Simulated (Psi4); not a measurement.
# TPSS/6-311+G(d,p) run of C2H5N (ethanimine)

Aim: the vertical ionisation energy of C2H5N (ethanimine) at TPSS/6-311+G**, from 2 runs. 

Program for the calculation: Psi4 1.11.

1 further run of the same task is left out (set aside as unsound or not needed).

### Step 1. The molecule

C2H5N has 8 atoms, charge 0, and is taken as a singlet. SMILES: `[H]/N=C\C`. Geometry: relaxed at PBE0-D4/def2-TZVP.

Bond lengths: C1–C2 1.493 Å, C2–N3 1.263 Å, C1–H4 1.094 Å, C1–H5 1.092 Å, C1–H6 1.094 Å, C2–H7 1.095 Å, N3–H8 1.023 Å. Angles: C1–C2–N3 127.9°, C1–C2–H7 115.5°, N3–C2–H7 116.6°, C2–C1–H4 110.3°, C2–C1–H5 111.6°, C2–C1–H6 110.3°, C2–N3–H8 110.6°, H4–C1–H5 109.0°, H4–C1–H6 106.6°, H5–C1–H6 108.9°.

### Step 2. A single-point energy at TPSS/6-311+G(d,p)

File job.json:

```json
{
 "schema_name": "qcschema_input",
 "schema_version": 1,
 "molecule": {
  "schema_name": "qcschema_molecule",
  "schema_version": 2,
  "symbols": ["C", "C", "N", "H", "H", "H", "H", "H"],
  "geometry": [-0.89043895, 1.11852889, -0.59715346, 1.25307739, -0.32314317, 0.53724914, 1.31865089, -2.63616794, 1.12174143, -0.31822988, 1.95170914, -2.40127499, -2.53657938, -0.08579357, -0.90744649, -1.42995576, 2.68870233, 0.63570387, 2.9704605, 0.77422079, 0.9004545, -0.36698481, -3.48786751, 0.710726],
  "molecular_charge": 0,
  "molecular_multiplicity": 1,
  "fix_symmetry": "c1"
 },
 "driver": "energy",
 "model": {
  "method": "tpss",
  "basis": "6-311+G**"
 },
 "keywords": {
  "puream": true,
  "e_convergence": 1e-09,
  "d_convergence": 1e-08,
  "scf_type": "pk",
  "dft_radial_points": 99,
  "dft_spherical_points": 590,
  "scf_properties": ["QUADRUPOLE", "MULLIKEN_CHARGES", "WIBERG_LOWDIN_INDICES"]
 }
}
```

Run with:

```sh
$ psi4 --qcschema job.json -n 1 --memory 1600MB
```

stdout:

```text
[...]
  Running in c1 symmetry.
[...]
  Nuclear repulsion =   71.159684048184786
[...]
  Multiplicity = 1
[...]
  Nalpha       = 12
  Nbeta        = 12
[...]
    Number of basis functions: 96
[...]
   @RKS iter   1:  -133.55104827987634   -1.51549e-01   1.01136e-02 DIIS/ADIIS
[...]
   @RKS iter  12:  -134.01365506268570   -1.33582e-12   2.12621e-09 DIIS
[...]
    Orbital Energies [Eh]
    ---------------------
    Doubly Occupied:
       1A    -14.084499     2A    -10.030826     3A     -9.998188
       4A     -0.848292     5A     -0.688679     6A     -0.548394
       7A     -0.426392     8A     -0.411931     9A     -0.398436
      10A     -0.349413    11A     -0.284201    12A     -0.227649
[...]
  @RKS Final Energy:  -134.01365506268570
   => Energetics <=
    Nuclear Repulsion Energy =             71.1596840481847863
    One-Electron Energy =                -320.2683095382960232
    Two-Electron Energy =                 134.7471904321750458
    DFT Exchange-Correlation Energy =     -19.6522200047495055
    Empirical Dispersion Energy =           0.0000000000000000
    VV10 Nonlocal Energy =                  0.0000000000000000
    Total Energy =                       -134.0136550626857002
[...]
 Multipole Moments:
 ------------------------------------------------------------------------------------
     Multipole            Electronic (a.u.)      Nuclear  (a.u.)        Total (a.u.)
 ------------------------------------------------------------------------------------
 L = 1.  Multiply by 2.5417464519 to convert [e a0] to [Debye]
 Dipole X            :          1.4052351           -2.0525805           -0.6473454
 Dipole Y            :         -1.6886714            2.3867711            0.6980997
 Dipole Z            :          0.9238415           -1.3301061           -0.4062646
 Magnitude           :                                                    1.0351088
 L = 2.  Multiply by 1.3450342976 to convert [e a0^2] to [Debye ang]
 Quadrupole XX       :        -54.8919096           40.1237953          -14.7681143
 Quadrupole XY       :         31.1133642          -28.8135920            2.2997722
[...]
  Mulliken Charges: (a.u.)
   Center  Symbol    Alpha    Beta     Spin     Total
       1     C     3.28991  3.28991  0.00000 -0.57983
       2     C     2.96667  2.96667  0.00000  0.06667
       3     N     3.64070  3.64070  0.00000 -0.28140
       4     H     0.41645  0.41645  0.00000  0.16711
       5     H     0.43017  0.43017  0.00000  0.13966
       6     H     0.41645  0.41645  0.00000  0.16709
       7     H     0.43048  0.43048  0.00000  0.13904
       8     H     0.40917  0.40917  0.00000  0.18167
   Total alpha = 12.00000, Total beta = 12.00000, Total charge =  0.00000
[...]
```

The result, in JSON:

```text
{
 "driver": "energy",
 "model": {
  "method": "tpss",
  "basis": "6-311+G**"
 },
 "success": true,
 "return_result": -134.0136550626857,
 "properties": {
  "calcinfo_nbasis": 96,
  "calcinfo_nmo": 96,
  "calcinfo_nalpha": 12,
  "calcinfo_nbeta": 12,
  "calcinfo_natom": 8,
  "nuclear_repulsion_energy": 71.15968404818479,
  "return_energy": -134.0136550626857,
  "scf_one_electron_energy": -320.268309538296,
  "scf_two_electron_energy": 134.74719043217505,
  "scf_xc_energy": -19.652220004749505,
  "scf_dipole_moment": [-0.6473454299657793, 0.6980996571163189, -0.4062645747798095],
  "scf_total_energy": -134.0136550626857,
  "scf_iterations": 12
 }
}
```

It took 64 s on 1 thread of Intel Xeon Platinum 8488C (Sapphire Rapids), shared host; peak memory 0.87 GiB.

### Step 3. The doublet cation at the same level

File calc.py:

```python
import psi4

psi4.set_memory('1600 MB')
psi4.set_num_threads(1)
psi4.core.set_output_file('output.dat', False)

molecule = psi4.geometry("""
1 2
C     -0.471200     0.591900    -0.316000
C      0.663100    -0.171000     0.284300
N      0.697800    -1.395000     0.593600
H     -0.168400     1.032800    -1.270700
H     -1.342300    -0.045400    -0.480200
H     -0.756700     1.422800     0.336400
H      1.571900     0.409700     0.476500
H     -0.194200    -1.845700     0.376100
symmetry c1
no_reorient
no_com
""")

options = {'basis': '6-311+G**', 'reference': 'uks', 'puream': True, 'e_convergence': 1e-09, 'd_convergence': 1e-08, 'scf_type': 'pk', 'dft_radial_points': 99, 'dft_spherical_points': 590, 'maxiter': 200}
psi4.set_options(options)

result, w = psi4.energy("TPSS", return_wfn=True)
print(f'TPSS energy: {result:.10f} Eh')
for k, v in sorted(psi4.core.scalar_variables().items()):
    print(f'{k:45s} {v:18.10f}')
```

Run with:

```sh
$ python calc.py
```

output.dat:

```text
[...]
  Running in c1 symmetry.
[...]
  Nuclear repulsion =   71.159683989324563
[...]
  Multiplicity = 2
[...]
  Nalpha       = 12
  Nbeta        = 11
[...]
    Number of basis functions: 96
[...]
   @UKS iter   1:  -133.38769116344585    1.18077e-02   7.66336e-03 DIIS/ADIIS
[...]
   @UKS iter  14:  -133.64912036979763   -1.42109e-12   4.48751e-09 DIIS
[...]
   @S^2 Observed:                7.576645514E-01
[...]
    Orbital Energies [Eh]
    ---------------------
    Alpha Occupied:
       1A    -14.458170     2A    -10.335118     3A    -10.248230
       4A     -1.177118     5A     -0.952893     6A     -0.842607
       7A     -0.714563     8A     -0.709701     9A     -0.645799
      10A     -0.599231    11A     -0.580804    12A     -0.579024
    Alpha Virtual:
      13A     -0.325786    14A     -0.189083    15A     -0.162456
      16A     -0.137507    17A     -0.116271    18A     -0.113058
      19A     -0.087441    20A     -0.078391    21A     -0.077738
      22A     -0.060858    23A     -0.057707    24A     -0.031184
      25A     -0.016871    26A      0.008410    27A      0.013667
[...]
  @UKS Final Energy:  -133.64912036979763
   => Energetics <=
    Nuclear Repulsion Energy =             71.1596839893245630
    One-Electron Energy =                -313.3934058833110043
    Two-Electron Energy =                 127.9066757902935052
    DFT Exchange-Correlation Energy =     -19.3220742661046643
    Empirical Dispersion Energy =           0.0000000000000000
    VV10 Nonlocal Energy =                  0.0000000000000000
    Total Energy =                       -133.6491203697976289
[...]
 Multipole Moments:
 ------------------------------------------------------------------------------------
     Multipole            Electronic (a.u.)      Nuclear  (a.u.)        Total (a.u.)
 ------------------------------------------------------------------------------------
 L = 1.  Multiply by 2.5417464519 to convert [e a0] to [Debye]
 Dipole X            :         -9.4666578            9.7250976            0.2584397
 Dipole Y            :         11.3817438          -11.8398901           -0.4581463
 Dipole Z            :         -6.2252935            6.4309270            0.2056335
 Magnitude           :                                                    0.5647780
[...]
```

On the terminal:

```text
TPSS energy: -133.6491203698 Eh
CURRENT ENERGY                                   -133.6491203698
CURRENT REFERENCE ENERGY                         -133.6491203698
DD SOLVATION ENERGY                                 0.0000000000
DFT FUNCTIONAL TOTAL ENERGY                      -133.6491203698
DFT TOTAL ENERGY                                 -133.6491203698
DFT VV10 ENERGY                                     0.0000000000
DFT XC ENERGY                                     -19.3220742661
GRID ELECTRONS ALPHA                               12.0000000542
GRID ELECTRONS BETA                                11.0000000670
GRID ELECTRONS TOTAL                               23.0000001212
NUCLEAR REPULSION ENERGY                           71.1596839893
ONE-ELECTRON ENERGY                              -313.3934058833
PCM POLARIZATION ENERGY                             0.0000000000
PE ENERGY                                           0.0000000000
SCF ITERATION ENERGY                             -133.6491203698
SCF ITERATIONS                                     14.0000000000
SCF TOTAL ENERGY                                 -133.6491203698
TWO-ELECTRON ENERGY                               127.9066757903
XC GRID RADIAL POINTS                              99.0000000000
XC GRID SPHERICAL POINTS                          590.0000000000
XC GRID TOTAL POINTS                           446934.0000000000
```

Wall time 87 s (1 thread of Intel Xeon Platinum 8488C (Sapphire Rapids), shared host); peak memory 0.87 GiB.

### Step 4. Summary of results

Level: TPSS/6-311+G**.

| quantity | value |
| --- | --- |
| singlet C2H5N: total energy | -134.01366 Eh |
| singlet C2H5N: dipole moment | 2.63 D |
| singlet C2H5N: HOMO energy | -6.19 eV |
| singlet C2H5N: LUMO energy | -1.03 eV |
| singlet C2H5N: HOMO–LUMO gap | 5.16 eV |
| doublet cation: total energy | -133.64912 Eh |
| doublet cation: HOMO energy (highest over α and β) | -15.41 eV |
| doublet cation: LUMO energy (lowest over α and β) | -13.53 eV |
| doublet cation: ⟨S²⟩ | 0.758 |
| vertical ionisation energy (to the doublet cation) | 9.919 eV |

In words: Removing an electron at fixed nuclei costs 9.92 eV (957 kJ/mol). The negative HOMO energy of the first species, 6.19 eV, lies 3.72 eV below that difference. Mulliken charges (singlet C2H5N) run from -0.58 on C1 to +0.18 on H8; in a basis this large or diffuse they mean little.
